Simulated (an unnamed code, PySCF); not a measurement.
HF (SMILES F) and HF (SMILES F) are pulled apart as rigid monomers along the line of their centres of mass, from the B3LYP-D3(BJ)/def2-TZVP minimum. Starting geometry (charge 0, multiplicity 1):
```tsv
atom	x (Å)	y (Å)	z (Å)
F	-0.0844	0.7166	-0.1492
H	-0.0478	0.5509	0.7670
F	0.3556	-0.0659	2.4152
H	1.0305	-0.7027	2.4125
```

Interaction energies with rigid monomers; basis-set methods are counterpoise corrected unless marked otherwise.

Frozen-core correlation. Rows in 6-31G* carry no dispersion term and start afresh at each structure (6-31G* with six Cartesian d functions).

Programs: unnamed code (Gaussian basis) for Hartree–Fock, density functionals and correlated methods; PySCF for 6-31G* rows, the dispersion terms.

```csv
H2···F3 (Å),HF/6-31G* (meV),PBE-D3(BJ)/def2-TZVPPD (meV),BP86/6-31G* (no counterpoise) (meV),B3LYP/def2-TZVPPD (meV),CCSD(T)/aug-cc-pVTZ (meV)
1.63,-148.2,-182.4,-312.7,-161.7,-151.3
1.81,-200.4,-212.5,-331.3,-193.0,-189.3
2.08,-188.1,(withheld),-282.1,-169.9,-173.7
2.53,-124.1,-122.3,-175.2,-107.0,(withheld)
3.25,-58.9,-57.5,-63.4,-50.3,-55.3
```

**Question.** Fill in the missing entries.

**Answer.** 
- 2.53, CCSD(T)/aug-cc-pVTZ (meV): -114.4
- 2.08, PBE-D3(BJ)/def2-TZVPPD (meV): -188.3

The unnamed code is a quantum-chemistry and plane-wave program.
